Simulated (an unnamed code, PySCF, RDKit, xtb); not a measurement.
# HPNO: a search for the lowest isomer, part 2 of 2

Given the formula HPNO (odd number of electrons) and nothing else, which arrangement of the atoms is the most stable in the gas at 298.15 K, and what are its properties?

xtb, the unnamed code and PySCF; isolated molecules.

## (13) Frequencies after a tight-binding relaxation (GFN2-xTB)

start.xyz reads:

```xyz
4
c270
N      1.272758     0.234507     0.029731
O     -1.109323    -0.581000    -0.629021
P      0.481513    -0.872786    -0.730150
H     -1.325988     0.215599    -0.125689
```

The run is started by

```bash
xtb start.xyz --gfn 2 --ohess tight --uhf 1
```

Output, shortened:

```text
* xtb version 6.7.1
[...]
          :  # basis functions                  19          :
[...]
          :  # electrons                        17          :
[...]
          :  Hamiltonian                  GFN2-xTB          :
[...]
          :  net charge                          0          :
          :  unpaired electrons                  1          :
[...]
   *** convergence criteria satisfied after 13 iterations ***
[...]
   *** GEOMETRY OPTIMIZATION CONVERGED AFTER 6 ITERATIONS ***
[...]
   *** convergence criteria satisfied after 3 iterations ***
[...]
         ::                     SUMMARY                     ::
         :::::::::::::::::::::::::::::::::::::::::::::::::::::
         :: total energy              -9.942380073873 Eh    ::
         :: gradient norm              0.000278747598 Eh/a0 ::
         :: HOMO-LUMO gap              3.107825670349 eV    ::
         ::.................................................::
         :: SCC energy               -10.006512437684 Eh    ::
         :: -> isotropic ES            0.026693701592 Eh    ::
         :: -> anisotropic ES          0.003728574450 Eh    ::
         :: -> anisotropic XC          0.009789679222 Eh    ::
         :: -> dispersion             -0.001554174679 Eh    ::
         :: repulsion energy           0.064132363811 Eh    ::
         :: add. restraining           0.000000000000 Eh    ::
         :: total charge               0.000000000908 e     ::
         :::::::::::::::::::::::::::::::::::::::::::::::::::::
[...]
         9        1.0015           -0.4043766             -11.0036 (HOMO)
        10                         -0.2901660              -7.8958 (LUMO)
[...]
     #   Z          covCN         q      C6AA      α(0)
     1   7 N        0.861    -0.195    25.521     7.334
     2   8 O        1.612    -0.370    20.295     6.080
     3  15 P        1.702     0.241   168.339    24.492
     4   1 H        0.838     0.325     0.647     1.261
[...]
molecular dipole:
                 x           y           z       tot (Debye)
 q only:       -0.263       0.049       0.017
   full:       -0.542       0.007      -0.025       1.380
molecular quadrupole (traceless):
[...]
          | TOTAL ENERGY               -9.942380073871 Eh   |
          | TOTAL ENTHALPY             -9.921364104921 Eh   |
          | TOTAL FREE ENERGY          -9.951446615476 Eh   |
          | GRADIENT NORM               0.000278936931 Eh/α |
[...]
```

## (14) Electronic excitations (TD-PBE0/def2-SVPD)

input.py reads:

```python
from pyscf import gto, dft, tdscf

molecule = gto.M(
    atom=[
    ('N', (1.272758, 0.234507, 0.029731)),
    ('O', (-1.109323, -0.581000, -0.629021)),
    ('P', (0.481513, -0.872786, -0.730150)),
    ('H', (-1.325988, 0.215599, -0.125689)),
],
    max_memory=3100,
    basis='def2-svpd',
    spin=1,
    verbose=3,
)

mf = dft.UKS(molecule)
mf.xc = 'pbe0'
mf = mf.density_fit(auxbasis='def2-universal-jkfit')
mf.max_cycle = 100
mf.grids.level = 2
mf.kernel()
if not mf.converged:
    mf = mf.newton().run(mf.mo_coeff, mf.mo_occ)

etot = mf.e_tot
print('Final energy', etot)

td = mf.TDA()
td.nstates = 5
td.kernel()
td.analyze()
roots = td.e * 27.211386
osc = td.oscillator_strength()
print('state   eV      nm      f')
for i, (w, f) in enumerate(zip(roots, osc), 1):
    print('%3d %9.4f %8.1f %9.5f' % (i, w, 1239.842 / w, f))
```

The run is started by

```bash
OMP_NUM_THREADS=2 python input.py
```

Output:

```text
WARN: HOMO -0.265455105444095 >= LUMO -0.265455105444095

converged SCF energy = -471.393466690483  <S^2> = 0.76576414  2S+1 = 2.0157025
Final energy -471.3934666904835
Excitation energies (eV)
[1.74223899 1.9572978  3.73756916 3.89423437 4.75688171]

** Excitation energies and oscillator strengths **
state   eV      nm      f
  1    1.7422    711.6   0.00036
  2    1.9573    633.4   0.00176
  3    3.7376    331.7   0.00094
  4    3.8942    318.4   0.00117
  5    4.7569    260.6   0.00570
```

The roots found:

```
excited state  energy (eV)  strength
            1        1.742    0.0004
            2        1.957    0.0018
            3        3.738    0.0009
            4        3.894    0.0012
            5        4.757    0.0057
```

## (15) The cation at the same geometry (PBE0/def2-TZVPD)

input.yaml reads:

```yaml
crystal:
  periodic: [false, false, false]
  atoms:
    - {symbol: N, position_ang: [1.272758, 0.234507, 0.029731]}
    - {symbol: O, position_ang: [-1.109323, -0.581000, -0.629021]}
    - {symbol: P, position_ang: [0.481513, -0.872786, -0.730150]}
    - {symbol: H, position_ang: [-1.325988, 0.215599, -0.125689]}
basis:
  gaussian: {orbitals: def2-TZVPD}
total_charge: 1
hamiltonian: {xc: {name: PBE0}}
```

The run is started by

```bash
dft run input.yaml --threads 2 --pin off --max-ram 4350MiB --events-out events.jsonl --progress --plain --runs-dir runs
```

Output:

```text
Warning: RAYON_NUM_THREADS=2 ignored (pool sized by the plan → 2); use --threads N
[... 2 set-up lines as earlier in the session ...]
  parameter a = 0.25
  parameter kappa = 0.804
  parameter beta = 0.06672455060314922
  exchange = (1 - a)*pbe_x(kappa = kappa, mu = beta*pi^2/3) + a*exact_x
  correlation = pbe_c(beta = beta)
706 factors; their error is unknown
mean field evaluation 1: about -12798.3347 eV, gradient 1.1e2 eV
mean field evaluation 2: about -12680.1721 eV, gradient 2.2e2 eV
mean field evaluation 4: about -12809.8854 eV, gradient 7.4e1 eV
mean field evaluation 8: about -12823.5377 eV, gradient 7.3e-1 eV
mean field evaluation 16: about -12823.5730 eV, gradient 3.3e-4 eV
mean field -12823.57295392 eV, -471.2576139268 hartree, gradient 3.7e-5 eV, S^2 0.000000; 0 other end points of the search recorded, 0 dependent functions left out
reference -12823.57298100 eV, -471.2576149219 hartree; 15, 15 occupied and 114, 114 virtual orbitals, 706 factors
Total energy: -12823.57298100 eV, -471.2576149219 hartree
```

Wall time 5.4 s (2 threads of AMD EPYC (Zen 3), shared host).

Difference from the parent: 11.18 eV. Only this spin of the product was run; a higher spin can lie lower.

## (16) The anion at the same geometry (PBE0/def2-TZVPD)

input.yaml reads:

```yaml
basis:
  gaussian:
    orbitals: def2-TZVPD
crystal:
  periodic: [false, false, false]
  atoms:
    - symbol: N
      position_ang: [1.272758, 0.234507, 0.029731]
    - symbol: O
      position_ang: [-1.109323, -0.581000, -0.629021]
    - symbol: P
      position_ang: [0.481513, -0.872786, -0.730150]
    - symbol: H
      position_ang: [-1.325988, 0.215599, -0.125689]
scf:
  lower_state_search: "off"
total_charge: -1
hamiltonian:
  xc: {name: PBE0}
```

The run is started by

```bash
dft run input.yaml --threads 2 --pin off --max-ram 4350MiB --events-out events.jsonl --progress --plain --runs-dir runs
```

Output, shortened:

```text
Warning: RAYON_NUM_THREADS=2 ignored (pool sized by the plan → 2); use --threads N
[... 2 set-up lines as earlier in the session ...]
[...]
706 factors; their error is unknown
[...]
mean field -12836.79445077 eV, -471.7434949739 hartree, gradient 7.5e-6 eV, S^2 0.000000; 0 other end points of the search recorded, 0 dependent functions left out
reference -12836.79447707 eV, -471.7434959406 hartree; 16, 16 occupied and 113, 113 virtual orbitals, 706 factors
Total energy: -12836.79447707 eV, -471.7434959406 hartree
Checks for a lower state left out: stability, starts, cluster_reference, orbital_swaps, neighbouring_geometries, increment
```

Run time: 3.3 s. Hardware: 2 threads of AMD EPYC (Zen 3), shared host.

Parent less the species with the added electron: 2.04 eV.

## (17) The quartet at the same geometry (PBE0/def2-TZVPD)

input.yaml reads:

```yaml
crystal:
  periodic: [false, false, false]
  atoms:
    - symbol: "N"
      position_ang: [1.272758, 0.234507, 0.029731]
    - symbol: O
      position_ang: [-1.109323, -0.581000, -0.629021]
    - symbol: P
      position_ang: [0.481513, -0.872786, -0.730150]
    - symbol: H
      position_ang: [-1.325988, 0.215599, -0.125689]
basis:
  gaussian: {orbitals: def2-TZVPD}
hamiltonian: {xc: {name: PBE0}}
magnetization: {spin_polarized: true, initial_magnetization: 3}
```

The run is started by

```bash
dft run input.yaml --threads 2 --pin off --max-ram 4350MiB --events-out events.jsonl --progress --plain --runs-dir runs
```

Output, shortened:

```text
Warning: RAYON_NUM_THREADS=2 ignored (pool sized by the plan → 2); use --threads N
[... 7 set-up lines as earlier in the session ...]
706 factors; their error is unknown
mean field evaluation 1: about -12825.5136 eV, gradient 3.8e1 eV
mean field evaluation 2: about -12812.9889 eV, gradient 6.4e1 eV
mean field evaluation 4: about -12830.8061 eV, gradient 7.0e0 eV
mean field evaluation 8: about -12831.0064 eV, gradient 1.5e-1 eV
mean field evaluation 16: about -12831.0462 eV, gradient 1.1e-3 eV
mean field evaluation 32: about -12831.4710 eV, gradient 2.4e-5 eV
mean field -12831.47099396 eV, -471.5478615444 hartree, gradient 2.4e-5 eV, S^2 3.770356; 4 other end points of the search recorded, 0 dependent functions left out
reference -12831.47102529 eV, -471.5478626961 hartree; 17, 14 occupied and 112, 115 virtual orbitals, 706 factors
Total energy: -12831.47102529 eV, -471.5478626961 hartree
```

Run time: 28 s. Hardware: 2 threads of AMD EPYC (Zen 3), shared host.

It lies 3.29 eV above the doublet.

## (18) Stability of the SCF solution (PBE0/def2-SVP)

job.py reads:

```python
from pyscf import gto, dft

molecule = gto.Mole()
molecule.atom = '''
N      1.272758     0.234507     0.029731
O     -1.109323    -0.581000    -0.629021
P      0.481513    -0.872786    -0.730150
H     -1.325988     0.215599    -0.125689
'''
molecule.charge = 0
molecule.spin = 1
molecule.basis = 'def2-svp'
molecule.max_memory = 3100
molecule.verbose = 3
molecule.build()

mf = dft.UKS(molecule)
mf.xc = 'pbe0'
mf = mf.density_fit(auxbasis='def2-universal-jkfit')
mf.max_cycle = 100
mf.grids.level = 3
mf.kernel()
if not mf.converged:
    mf = mf.newton().run(mf.mo_coeff, mf.mo_occ)

e_tot = mf.e_tot
print('E(%s) = %.9f' % ('PBE0', e_tot))
mo_i, mo_e, stable_i, stable_e = mf.stability(internal=True, external=True, return_status=True)
print('stable: internal', stable_i, 'external', stable_e)
```

The run is started by

```bash
OMP_NUM_THREADS=2 python job.py
```

Output:

```text
WARN: HOMO -0.265076747080874 >= LUMO -0.265076747080874

converged SCF energy = -471.374582595506  <S^2> = 0.76555498  2S+1 = 2.015495
E(PBE0) = -471.374582596
<class 'pyscf.df.df_jk.DFUKS'> wavefunction is stable in the internal stability analysis
<class 'pyscf.df.df_jk.DFUKS'> wavefunction is stable in the real -> complex stability analysis
<class 'pyscf.df.df_jk.DFUKS'> wavefunction has an UHF/UKS -> GHF/GKS instability
stable: internal True external False
```

The stability test raises a flag; for an open shell a flag towards a general spinor solution can be the free rotation of the spin.

## (19) Results

What follows sums up all 2 parts.

| quantity | value |
| --- | --- |
| lowest structure found | [N]=PO, doublet, Cs |
| next finalist | [N]=PO, doublet, 2.4 kcal/mol higher in G |
| share at equilibrium, among the finalists | 98.3 % |
| funnel | 17 starts, 11 minima at GFN2-xTB, 4 screening runs, 3 relaxed, 3 ranked |
| harmonic wavenumbers, lowest and highest (PBE0-D4/def2-TZVP) | 290 and 3792 cm⁻¹ |
| rotational constants, same geometry | 1.171, 0.3223, 0.2527 cm⁻¹ |
| dipole moment (PBE0/def2-TZVPD) | 1.92 D |
| HOMO energy (highest over α and β) (PBE0/def2-TZVPD) | -8.49 eV |
| LUMO energy (lowest over α and β) (PBE0/def2-TZVPD) | -4.00 eV |
| lowest excitation (TD-PBE0/def2-SVPD) | 1.74 eV (f = 0.000) |
| vertical ionisation energy (to the singlet cation) | 11.18 eV |
| vertical electron affinity | 2.04 eV |
| vertical quartet less doublet | +3.29 eV |

**Reading.** The search ends on `[N]=PO`. The next finalist is drawn with the same bonds. HF/STO-3G, HF/def2-TZVPP and MP2/def2-TZVPP already put its bonding pattern lowest among the structures in one piece; GFN2-xTB, r2SCAN-D4/def2-SVP and PBE0-D4/def2-TZVP favour the doublet [NH]P=O. A large T1 diagnostic among the finalists warns that one reference determinant may not suffice. It concerns: the winner; the finalist [N]=PO (doublet); the finalist [NH]P=O (doublet). The stability test raises a flag; for an open shell a flag towards a general spinor solution can be the free rotation of the spin. The search is not exhaustive (a finite list of starts, one conformer a finalist), so a lower isomer can't be ruled out.
